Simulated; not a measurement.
## HGe–C–N, triplet: the ladder up to UCCSDT(Q)

Geometry: displaced at random from a stationary point.

```xyz
4

Ge   -0.0060   -0.0398    0.6551
C    -0.0068    0.0417   -1.2373
N     0.0412    0.0795   -2.4379
H    -0.0616    1.2660    1.4107
```

Basis cc-pVDZ. Correlated methods freeze the noble-gas cores and the filled d shells of p-block atoms, which leaves 14 electrons in 44 orbitals. R marks a restricted (for open shells ROHF) determinant, U an unrestricted one. No spin–orbit coupling is included, and no scalar relativity.

Full CI isn't at hand for all of this; UCCSDT(Q) serves as the reference, and is uncertain by about the last step of the cluster series.

Unrestricted rows (U) aren't spin-pure: their determinants' ⟨S²⟩ exceeds S(S+1) by up to 0.29, so they mix in states of higher spin.

The UHF ⟨S²⟩ is 2.286. The T1 diagnostic (RCCSD) is 0.0224, the largest doubles amplitude (RCCSD) is 0.084 and the T1 diagnostic (UCCSD) is 0.0528.

From what is known of these methods and the diagnostics, rank them by the size of their error in total energy against UCCSDT(Q) in cc-pVDZ, smallest first (an estimate: the text doesn't fix the numbers).
A. UCCSDT
B. UHF
C. UCCSD
D. UCCSD(T)
E. UMP2

A (5.2 kJ/mol), D (8.8 kJ/mol), C (49.4 kJ/mol), E (155.6 kJ/mol), B (980.5 kJ/mol).

All errors are against UCCSDT(Q) in cc-pVDZ. Within each family the higher level lies nearer, as is usual though not guaranteed.

Timing: 117 timed runs behind this (inputs of 4 atoms; 3 unconverged or failed) lasted 3 s to 7.8 min of wall time each (median 22 s), on one thread of Intel Xeon at 2.5 GHz. Among them: CCSD(T)/cc-pVDZ (11 runs), 17 s to 2 min each; CCSDT(Q)/cc-pVDZ (14 runs), 53 s to 7.8 min each. Each time covers all that its run computed. The hosts were shared, so the times are rough. The program was a development build.
